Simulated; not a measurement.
The input, for the program:

```yaml
crystal:
  periodic: [false, false, false]
  atoms:
    - {symbol: H, position_ang: [0.000000, 0.000000, -1.705771]}
    - {symbol: H, position_ang: [0.000000, 0.000000, -0.740771]}
    - {symbol: N, position_ang: [0.000000, 0.000000, 1.803313]}
    - {symbol: C, position_ang: [0.000000, 0.000000, 0.643229]}
basis:
  gaussian: {orbitals: cc-pVDZ}
magnetization: {spin_polarized: false, initial_magnetization: 1}
correlation: {method: fic_mrcisd_q, electrons: outside_noble_gas, active_space: {window: {electrons: 11, orbitals: 10}, shells: [{species: C, l: s, shell: 2}, {species: C, l: p, shell: 2}, {species: H, l: s, shell: 1}, {species: "N", l: s, shell: 2}, {species: "N", l: p, shell: 2}]}}
```

```sh
$ dft run in.yaml --threads 1 --pin off --events-out ev --progress --plain --max-ram 2393MiB
```

Log:

```
647 factors; integrals over basis functions are off by at most 2.1e-7 eV
mean field evaluation 1: about -2537.1099 eV, gradient 2.5e1 eV
mean field evaluation 2: about -2537.1130 eV, gradient 2.5e1 eV
mean field evaluation 4: about -2539.0447 eV, gradient 4.3e0 eV
mean field evaluation 8: about -2539.2593 eV, gradient 2.0e-1 eV
mean field evaluation 16: about -2537.0159 eV, gradient 6.1e-2 eV
mean field evaluation 32: about -2537.0133 eV, gradient 6.2e-1 eV
mean field -2539.26071565 eV, -93.3161101272 hartree, gradient 4.9e-6 eV, S^2 0.750000; 5 other end points of the search recorded, 0 dependent functions left out
reference -2539.26071565 eV, -93.3161101272 hartree; 8, 7 occupied and 30, 31 virtual orbitals, 647 factors
state -2543.85545485 eV, -93.4849636785 hartree
contracted CI cycle   1: correlation 0.00000000 eV, 0.0000000000 hartree, residual 2.00e1 eV
contracted CI cycle   2: correlation -4.17322388 eV, -0.1533631489 hartree, residual 3.55e0 eV
contracted CI cycle   3: correlation -4.30564206 eV, -0.1582294271 hartree, residual 6.61e-1 eV
contracted CI cycle   4: correlation -4.31081078 eV, -0.1584193741 hartree, residual 1.54e-1 eV
contracted CI cycle   5: correlation -4.31108283 eV, -0.1584293718 hartree, residual 3.69e-2 eV
contracted CI cycle   6: correlation -4.31109736 eV, -0.1584299057 hartree, residual 9.01e-3 eV
contracted CI cycle   7: correlation -4.31109816 eV, -0.1584299354 hartree, residual 2.28e-3 eV
contracted CI cycle   8: correlation -4.31109822 eV, -0.1584299373 hartree, residual 4.92e-4 eV
state -2543.85545485 eV, -93.4849636785 hartree; corrected -2548.39577593 eV, -93.6518174008 hartree
Total energy: -2548.39577593 eV, -93.6518174008 hartree
Checks for a lower state left out: starts, orbital_swaps
```

Natural occupations: 1.9925 1.9749 1.9607 1.9320 1.9320 1.0060 0.0723 0.0723 0.0410 0.0163.

Ran on 1 thread of Intel Xeon 6975P-C, shared host: 11 s wall, 0.54 GiB peak host memory.
